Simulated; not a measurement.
Input file for the program: R-PBE0/def2-TZVPPD on NH3 (SMILES N) with ghost functions, monomers drawn apart or pushed together. Files ending in .json are basis or fitting sets from the Basis Set Exchange.

Input:
```yaml
crystal:
  periodic: [false, false, false]
  atoms:
    - {symbol: N, position_ang: [-0.05955797, 0.14831057, 5.13556156]}
    - {symbol: H, position_ang: [0.45450204, -0.56958395, 4.63792598]}
    - {symbol: H, position_ang: [-1.02527159, 0.09127333, 4.83323569]}
    - {symbol: H, position_ang: [0.30094049, 1.04460368, 4.82869647]}
basis:
  gaussian:
    orbitals: def2-TZVPPD.json
    ghost_atoms:
      - {symbol: C, position_ang: [-0.50060950, -0.40744734, 1.56201586]}
      - {symbol: N, position_ang: [-0.35294685, 0.28769917, 0.29149530]}
      - {symbol: Al, position_ang: [0.81695944, -0.00879326, -1.00557997]}
      - {symbol: H, position_ang: [-0.35640435, 0.25774005, 2.41985788]}
      - {symbol: H, position_ang: [0.24624773, -1.20005822, 1.63602003]}
      - {symbol: H, position_ang: [-1.48544535, -0.87618195, 1.66539196]}
      - {symbol: H, position_ang: [-1.03470934, 1.02621013, 0.18673627]}
      - {symbol: H, position_ang: [0.73648686, 0.91151431, -2.28393564]}
      - {symbol: H, position_ang: [1.86112229, -1.17196098, -0.79044003]}
hamiltonian:
  xc: {name: PBE0}
scf: {lower_state_search: off}
```

Question: Predict the final total energy.

Answer: -56.5174 hartree.
